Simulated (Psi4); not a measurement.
**C2H2F (SMILES C=[C]F): UB3LYP/aug-cc-pVDZ**

What is the vertical ionisation energy of C2H2F at UB3LYP/aug-cc-pVDZ? 

Program for the calculation: Psi4 1.11.

1 further run of the same task is left out (set aside as unsound or not needed).

**1. The system as given**

C2H2F has 5 atoms, charge 0, and is taken as a doublet. SMILES: `C=[C]F`. The coordinates come from a PBE0-D4/def2-TZVP relaxation.

Bond lengths: C1–C2 1.309 Å, C2–F3 1.302 Å, C1–H4 1.087 Å, C1–H5 1.080 Å. Angles: C1–C2–F3 130.3°, C2–C1–H4 120.7°, C2–C1–H5 119.9°, H4–C1–H5 119.4°.

**2. Energy and forces at UB3LYP/aug-cc-pVDZ**

Contents of input.json:

```json
{
  "schema_name": "qcschema_input",
  "schema_version": 1,
  "molecule": {
    "schema_name": "qcschema_molecule",
    "schema_version": 2,
    "symbols": ["C", "C", "F", "H", "H"],
    "geometry": [0.92256429, -0.37870112, 0.0158737, -1.12004067, 0.74398518, 0.84489655, -3.2609114, 1.1895826, -0.28138022, 1.01043656, -1.1156943, -1.89993065, 2.54205958, -0.57863414, 1.24249493],
    "molecular_charge": 0,
    "molecular_multiplicity": 2,
    "fix_symmetry": "c1"
  },
  "driver": "gradient",
  "model": {
    "method": "b3lyp",
    "basis": "aug-cc-pVDZ"
  },
  "keywords": {
    "reference": "uks",
    "puream": true,
    "e_convergence": 1e-09,
    "d_convergence": 1e-08,
    "scf_type": "pk",
    "dft_radial_points": 99,
    "dft_spherical_points": 590,
    "maxiter": 200
  }
}
```

On the command line:

```console
$ psi4 --qcschema input.json -n 1 --memory 1600MB
```

stdout:

```text
[...]
  Running in c1 symmetry.
[...]
  Nuclear repulsion =   60.961139755024917
[...]
  Multiplicity = 2
[...]
  Nalpha       = 12
  Nbeta        = 11
[...]
    Number of basis functions: 87
[...]
   @UKS iter   1:  -176.89606545018097   -2.26307e-01   8.08724e-03 DIIS/ADIIS
[...]
   @UKS iter  13:  -177.16233899195859   -7.90124e-12   5.71929e-09 DIIS
[...]
   @S^2 Observed:                7.594431734E-01
[...]
    Orbital Energies [Eh]
    ---------------------
    Alpha Occupied:
       1A    -24.771277     2A    -10.305078     3A    -10.204179
       4A     -1.290849     5A     -0.793332     6A     -0.636954
       7A     -0.529516     8A     -0.512570     9A     -0.511506
      10A     -0.439543    11A     -0.288030    12A     -0.275098
    Alpha Virtual:
      13A     -0.006818    14A     -0.003220    15A      0.019944
      16A      0.026410    17A      0.057574    18A      0.062498
      19A      0.078133    20A      0.104469    21A      0.109120
      22A      0.119195    23A      0.135671    24A      0.152649
      25A      0.180889    26A      0.196275    27A      0.210188
[...]
  @UKS Final Energy:  -177.16233899195859
   => Energetics <=
    Nuclear Repulsion Energy =             60.9611397550249166
    One-Electron Energy =                -362.7716209979468545
    Two-Electron Energy =                 142.4122299467856863
    DFT Exchange-Correlation Energy =     -17.7640876958223615
    Empirical Dispersion Energy =           0.0000000000000000
    VV10 Nonlocal Energy =                  0.0000000000000000
    Total Energy =                       -177.1623389919585918
[...]
 Multipole Moments:
 ------------------------------------------------------------------------------------
     Multipole            Electronic (a.u.)      Nuclear  (a.u.)        Total (a.u.)
 ------------------------------------------------------------------------------------
 L = 1.  Multiply by 2.5417464519 to convert [e a0] to [Debye]
 Dipole X            :         -3.7074174            4.0554146            0.3479971
 Dipole Y            :          1.5347418           -1.7111878           -0.1764460
 Dipole Z            :          0.1321799           -0.2330006           -0.1008206
 Magnitude           :                                                    0.4029888
[...]
  -Total Gradient:
     Atom            X                  Y                   Z
    ------   -----------------  -----------------  -----------------
       1       -0.007655073714     0.003968803385     0.002465285386
       2       -0.003539357174    -0.003127442591    -0.012422988029
       3        0.015809197279    -0.003445941063     0.007901416310
       4       -0.000561010020     0.001931570530     0.004652790148
       5       -0.004058518572     0.000670987170    -0.002607216807
[...]
```

The result, in JSON:

```text
{
 "driver": "gradient",
 "model": {
  "method": "b3lyp",
  "basis": "aug-cc-pVDZ"
 },
 "success": true,
 "return_result": [-0.007655073713612098, 0.00396880338492718, 0.0024652853860561083, -0.0035393571738367574, -0.0031274425912801856, -0.012422988028506055, 0.015809197278672416, -0.00344594106343038, 0.007901416309811893, -0.0005610100200707548, 0.0019315705304404351, 0.004652790147732594, -0.004058518571728564, 0.0006709871697572097, -0.002607216807043136],
 "properties": {
  "calcinfo_nbasis": 87,
  "calcinfo_nmo": 87,
  "calcinfo_nalpha": 12,
  "calcinfo_nbeta": 11,
  "calcinfo_natom": 5,
  "nuclear_repulsion_energy": 60.96113975502492,
  "return_energy": -177.1623389919586,
  "return_gradient": [-0.007655073713612098, 0.00396880338492718, 0.0024652853860561083, -0.0035393571738367574, -0.0031274425912801856, -0.012422988028506055, 0.015809197278672416, -0.00344594106343038, 0.007901416309811893, -0.0005610100200707548, 0.0019315705304404351, 0.004652790147732594, -0.004058518571728564, 0.0006709871697572097, -0.002607216807043136],
  "scf_one_electron_energy": -362.77162099794685,
  "scf_two_electron_energy": 142.4122299467857,
  "scf_xc_energy": -17.76408769582236,
  "scf_dipole_moment": [0.34799710952511376, -0.17644599635165648, -0.10082063519194107],
  "scf_total_energy": -177.1623389919586,
  "scf_total_gradient": [-0.007655073713612098, 0.00396880338492718, 0.0024652853860561083, -0.0035393571738367574, -0.0031274425912801856, -0.012422988028506055, 0.015809197278672416, -0.00344594106343038, 0.007901416309811893, -0.0005610100200707548, 0.0019315705304404351, 0.004652790147732594, -0.004058518571728564, 0.0006709871697572097, -0.002607216807043136],
  "scf_iterations": 13
 }
}
```

Wall time 44 s (1 thread of AMD EPYC 7R43 (Zen 3), shared host); peak memory 1 GiB.

**3. The singlet cation: a single-point energy at B3LYP/aug-cc-pVDZ**

Contents of job.dat:

```
memory 1600 mb

molecule {
  1 1
  C      0.488200    -0.200400     0.008400
  C     -0.592700     0.393700     0.447100
  F     -1.725600     0.629500    -0.148900
  H      0.534700    -0.590400    -1.005400
  H      1.345200    -0.306200     0.657500
  symmetry c1
}

set basis aug-cc-pVDZ
set puream true
set e_convergence 1e-09
set d_convergence 1e-08
set scf_type pk
set dft_radial_points 99
set dft_spherical_points 590

e, wfn = energy('b3lyp', return_wfn=True)
oeprop(wfn, 'DIPOLE', 'QUADRUPOLE', 'MULLIKEN_CHARGES', title='B3LYP')
```

On the command line:

```console
$ psi4 -i job.dat -o job.out -n 1
```

job.out:

```text
[...]
  Running in c1 symmetry.
[...]
  Nuclear repulsion =   60.961139739115154
[...]
  Multiplicity = 1
[...]
  Nalpha       = 11
  Nbeta        = 11
[...]
    Number of basis functions: 87
[...]
   @RKS iter   1:  -176.50945899065508    1.60300e-01   8.07675e-03 DIIS/ADIIS
[...]
   @RKS iter  12:  -176.77531997809135   -3.52429e-12   4.30144e-09 DIIS
[...]
    Orbital Energies [Eh]
    ---------------------
    Doubly Occupied:
       1A    -25.108347     2A    -10.687758     3A    -10.527221
       4A     -1.605508     5A     -1.104219     6A     -0.940614
       7A     -0.824754     8A     -0.816651     9A     -0.808963
      10A     -0.726643    11A     -0.592605
[...]
  @RKS Final Energy:  -176.77531997809135
   => Energetics <=
    Nuclear Repulsion Energy =             60.9611397391151542
    One-Electron Energy =                -355.4537441254749410
    Two-Electron Energy =                 135.1571392095194142
    DFT Exchange-Correlation Energy =     -17.4398548012509629
    Empirical Dispersion Energy =           0.0000000000000000
    VV10 Nonlocal Energy =                  0.0000000000000000
    Total Energy =                       -176.7753199780913462
[...]
 Multipole Moments:
 ------------------------------------------------------------------------------------
     Multipole            Electronic (a.u.)      Nuclear  (a.u.)        Total (a.u.)
 ------------------------------------------------------------------------------------
 L = 1.  Multiply by 2.5417464519 to convert [e a0] to [Debye]
 Dipole X            :         -2.9298585            4.0554146            1.1255560
 Dipole Y            :          1.3558487           -1.7111878           -0.3553390
 Dipole Z            :          0.4948613           -0.2330006            0.2618607
 Magnitude           :                                                    1.2090133
 L = 2.  Multiply by 1.3450342976 to convert [e a0^2] to [Debye ang]
 Quadrupole XX       :        -90.9657439           84.8836558           -6.0820881
 Quadrupole XY       :         29.4204373          -31.7655036           -2.3450663
[...]
  Mulliken Charges: (a.u.)
   Center  Symbol    Alpha    Beta     Spin     Total
       1     C     2.55655  2.55655  0.00000  0.88690
       2     C     2.68687  2.68687  0.00000  0.62625
       3     F     4.57737  4.57737  0.00000 -0.15473
       4     H     0.58969  0.58969  0.00000 -0.17938
       5     H     0.58952  0.58952  0.00000 -0.17904
   Total alpha = 11.00000, Total beta = 11.00000, Total charge =  1.00000
    Psi4 run time: 0:00:18.38
```

Wall time 21 s (1 thread of AMD EPYC 7R43 (Zen 3), shared host); peak memory 1 GiB.

**4. Summary of results**

At UB3LYP/aug-cc-pVDZ:

| quantity | value |
| --- | --- |
| doublet C2H2F: total energy | -177.16234 Eh |
| doublet C2H2F: dipole moment | 1.02 D |
| doublet C2H2F: HOMO energy (highest over α and β) | -7.49 eV |
| doublet C2H2F: LUMO energy (lowest over α and β) | -3.03 eV |
| doublet C2H2F: ⟨S²⟩ | 0.759 |
| doublet C2H2F: largest force on an atom | 0.926 eV/Å |
| singlet cation: total energy | -176.77532 Eh |
| singlet cation: HOMO energy | -16.13 eV |
| singlet cation: LUMO energy | -13.42 eV |
| singlet cation: HOMO–LUMO gap | 2.70 eV |
| vertical ionisation energy (to the singlet cation) | 10.531 eV |

In words: The vertical ionisation energy comes to 10.53 eV (243 kcal/mol). The largest force (doublet C2H2F) is 0.93 eV/Å: the shape isn't a stationary point for this species at this level. Only the singlet of the ionised species was computed; a triplet could lie lower.
